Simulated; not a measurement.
A nudged elastic band was laid between two geometries of BClH2 + ClH (6 atoms, charge 0, multiplicity 1).

The calculation used an electronic-structure code, RKS PBE-D4/def2-SVP.

* movable images: 7
* climbing image: yes
* spring: 5.0 eV/Å²
* optimiser: quadratic models (default)
* start path: through a guess of the saddle point
* force threshold: 0.05 eV/Å
* iteration limit: 60
* end points: relaxed

Image 0:

```xyz
6
Properties=species:S:1:pos:R:3
B 0.010 0.262 -0.070
H 0.112 0.714 1.051
H 0.961 0.013 -0.777
Cl -1.594 0.253 -0.802
Cl 0.189 -2.227 1.006
H -0.652 -1.915 1.946
```

Image 8:

```xyz
6
Properties=species:S:1:pos:R:3
B 0.010 -0.644 -0.608
H -0.443 0.319 2.353
H 1.043 -0.020 -0.557
Cl -1.479 0.177 -1.020
Cl 0.018 -2.362 -0.280
H -0.124 -0.370 2.467
```

Q: Which bonds break or form, and what moves?

A: Bonds broken: B1–H2, Cl5–H6. Bonds formed: B1–Cl5, H2–H6. BClH2 + ClH becomes BCl2H + H2.

Q: Give the energies along the band, and the barrier.

A: The run converged. The highest image is number 4 of 0 to 8, 0.31 eV above the first end and 1.09 eV above the last; the last end lies 0.78 eV below the first. A vibrational analysis at the climbing image gives one clearly imaginary mode, 569i cm⁻¹: a first-order saddle point. The orbitals stay closed-shell, which can raise the energy where a bond breaks towards radicals; this wasn't checked here.

| image | path coordinate (Å) | energy (eV) | B1–H2 (Å) | Cl5–H6 (Å) | B1–Cl5 (Å) |
| --- | --- | --- | --- | --- | --- |
| 0 | 0.00 | 0.00 | 1.21 | 1.30 | 2.72 |
| 1 | 0.50 | 0.01 | 1.21 | 1.30 | 2.76 |
| 2 | 1.01 | 0.03 | 1.22 | 1.30 | 2.85 |
| 3 | 1.52 | 0.11 | 1.23 | 1.33 | 2.60 |
| 4 | 2.02 | 0.31 | 1.29 | 1.51 | 2.16 |
| 5 | 2.59 | -0.18 | 1.59 | 2.04 | 1.86 |
| 6 | 3.16 | -0.58 | 2.15 | 2.51 | 1.77 |
| 7 | 3.72 | -0.75 | 2.67 | 2.96 | 1.75 |
| 8 | 4.29 | -0.78 | 3.15 | 3.40 | 1.75 |

Q: What is the geometry of the highest image?

A: 
```xyz
6
Properties=species:S:1:pos:R:3
B -0.093 -0.184 0.084
H -0.106 0.236 1.308
H 0.990 -0.013 -0.419
Cl -1.602 0.195 -0.756
Cl -0.045 -2.241 0.731
H -0.119 -0.892 1.408
```

Q: What are the harmonic wavenumbers there?

A: 569i, 197, 546, 684, 782, 889, 923, 1079, 1335, 1577, 2181, 2625 cm⁻¹.

The band took 15 iterations and of the order of 120 core-seconds.

Run time: 120 s on 1 thread of Arm Neoverse V2, with other jobs on the host, peak memory 0.11 GiB.
